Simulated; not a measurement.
Cm, dhcp: geometry optimisation

These are results of DFT, r2SCAN, plane waves (500 eV) with PAW, scalar-relativistic, not measurements. The PAW files were generated under PBE, with cores re-solved for the functional.

k-point mesh 10×10×3, Fermi-Dirac smearing 0.05 eV, starting moments 7.00 ×2, -7.00 ×2 μB. The volume is held at 106.0 % of the element's usual volume; shape and atoms relax.

Starting structure:

```yaml
crystal:
  lattice:
    - [3.5561502319, 0.0, 0.0]
    - [-1.778075116, 3.0797164404, 0.0]
    - [0.0, 0.0, 11.6143866573]
  atoms:
    - { symbol: Cm, position: [0.0, 0.0, 0.0], spin: 7.0 }
    - { symbol: Cm, position: [0.0, 0.0, 0.5], spin: 7.0 }
    - { symbol: Cm, position: [0.3333333333, 0.6666666667, 0.25], spin: -7.0 }
    - { symbol: Cm, position: [0.6666666667, 0.3333333333, 0.75], spin: -7.0 }
hamiltonian:
  xc: r2scan
  pseudopotentials:
    kind: paw
    paw:
      Cm: "pseudopotentials/Cm.paw"
basis:
  ecutwfc: 500
  fft_grid_basis: typed
kpoints:
  mp_grid: { grid: [10, 10, 3], shift: [0, 0, 0] }
magnetization:
  spin_polarized: true
scf:
  occupations: { method: fermi_dirac, width: 0.05 }
relax:
  max_steps: 60
  f_tol: 0.01
  cell: { fix: [volume] }
```

**Question.** What cell and pressure does it end with?

**Answer.** P6_3/mmc (spin ignored) with a = 3.572 Å, c = 11.513 Å (c/a = 3.223), at -0.8 GPa.

**Question.** How much energy does the relaxation gain?

**Answer.** 0.7 meV per atom.

Path of the relaxation (the plane waves are chosen anew near the end, which can shift the energy a little):

```json
{"step": "0", "E − E(final) (meV/atom)": "0.73", "V (Å³/atom)": "31.800", "P (GPa)": "-0.77", "max force (eV/Å)": "0.000"}
{"step": "1", "E − E(final) (meV/atom)": "0.04", "V (Å³/atom)": "31.800", "P (GPa)": "-0.82", "max force (eV/Å)": "0.000"}
{"step": "2", "E − E(final) (meV/atom)": "0.02", "V (Å³/atom)": "31.800", "P (GPa)": "-0.83", "max force (eV/Å)": "0.000"}
{"step": "3", "E − E(final) (meV/atom)": "0.00", "V (Å³/atom)": "31.800", "P (GPa)": "-0.83", "max force (eV/Å)": "0.000"}
```

**Question.** Which magnetic state does it end in?

**Answer.** ferrimagnetic, largest moment 7.28 μB in the atomic sphere; moments 7.28 ×2, -7.24 ×2 μB.

With an open f shell the SCF can settle in more than one state.

Cost: the r2SCAN relaxation behind this (4 atoms in its input) took 47 s (wall time) on 4 threads (processor not recorded). The program was a development build.
